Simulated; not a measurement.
# Redistribution: C4H8O + C4H11N → C3H7NO + C5H12

Species: C4H8O (2-butanone) `CCC(C)=O`, singlet; C4H11N (butylamine) `CCCCN`, singlet; C3H7NO (propionamide) `CCC(N)=O`, singlet; C5H12 (pentane) `CCCCC`, singlet. The partners trade CH3 for NH2; both sit on C, so the bond types are kept.

Shapes, held fixed at every level: PBE0-D4/def2-TZVP. Flexible molecules stand in one conformer, not always the lowest. Programs: an electronic-structure code. Electronic energies: no zero-point or thermal term.

```tsv
level	kind	ΔE (kJ/mol)	less CCSD(T)/CBS estimate
PBE0-D4/def2-TZVPP	global hybrid	-87.5	-9.4
wB97M-V/def2-TZVPP	range-separated hybrid	-82.6	-4.5
wB97X-V/def2-TZVPP	range-separated hybrid	-82.9	-4.8
MP2/def2-TZVPP	perturbation theory	-82.2	-4.1
CCSD(T)/def2-TZVPP	coupled cluster or CI	-77.7	+0.4
CCSD/def2-TZVPP	coupled cluster or CI	-77.6	+0.5
CCSD(T)/CBS estimate	coupled cluster or CI	-78.1	0.0
```

The highest level, CCSD(T)/CBS estimate, gives ΔE = -78.1 kJ/mol; the levels span -87.5 to -77.6. The column of differences is taken from that level and isn't an error. No measured value is set beside it here. The CBS estimate extrapolates MP2 from def2-TZVPP and def2-QZVPP and adds CCSD(T) − MP2 in the triple-zeta set, cores frozen.

Time and hardware: 17 of the runs behind this (inputs of 12 to 17 atoms) took 1.9 s to 4.1 min of wall time each (median 9 s), on 2 to 4 threads of various AMD EPYC, Arm Neoverse and Intel Xeon processors, plus one NVIDIA H100 GPU for 4 of the runs. The hosts and some GPUs were shared, so the times are rough. The program was a development build.
